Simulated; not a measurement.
Reaction: C2H7N (ethanamine, SMILES CCN) → C2H6N (SMILES [CH2]CN, doublet) + H (doublet) (the C-H bond breaks)
Each species at its own B3LYP-D3(BJ)/def2-TZVP minimum, one conformer.

Total energies in hartree. UHF or UKS for unpaired electrons; spin-orbit terms are left out. Correlated methods leave the cores frozen. No relativity. Where a partner has so few electrons that a lower coupled-cluster level is exact, that level stands in.

```csv
species,HF/cc-pVTZ,CCSD(T)/cc-pVTZ,HF/cc-pVQZ,CCSD(T)/cc-pVQZ,CCSD(T)/cc-pVDZ,CCSDT(Q)/cc-pVDZ
1: C2H7N (SMILES C(N)C),-134.30393,-134.93930,-134.31373,-134.98187,-134.78754,-134.78911
"2: C2H6N (SMILES C(N)[CH2], doublet)",-133.67052,-134.26688,-133.68023,-134.30825,-134.12038,-134.12209
3: H (doublet),-0.49981,-0.49981,-0.49995,-0.49995,-0.49928,-0.49928
```

Problem. Work out the bond dissociation energy (enthalpy at 298 K, B3LYP-D3(BJ) rigid-rotor harmonic-oscillator terms) in kJ/mol: take Hartree-Fock from cc-pVQZ, extrapolate the CCSD(T) correlation energy as X^-3 (X = 3, 4), and add CCSDT(Q) - CCSD(T) in cc-pVDZ. The further terms named in the bracket sum to -0.01188 hartree. 1 hartree = 2625.5 kJ/mol.

Solution. 
Species 1: correlation (64·(-0.66814) - 27·(-0.63537))/37 = -0.69205; step -0.00157; E1 = -134.31373 + (-0.69205) + (-0.00157) = -135.00735
Species 2: correlation (64·(-0.62802) - 27·(-0.59636))/37 = -0.65112; step -0.00171; E2 = -133.68023 + (-0.65112) + (-0.00171) = -134.33306
Species 3: correlation (64·(0.00000) - 27·(0.00000))/37 = 0.00000; step +0.00000; E3 = -0.49995 + (0.00000) + (+0.00000) = -0.49995
-1·E1 +1·E2 +1·E3 -0.01188 = 0.16246 hartree = 426.5 kJ/mol.
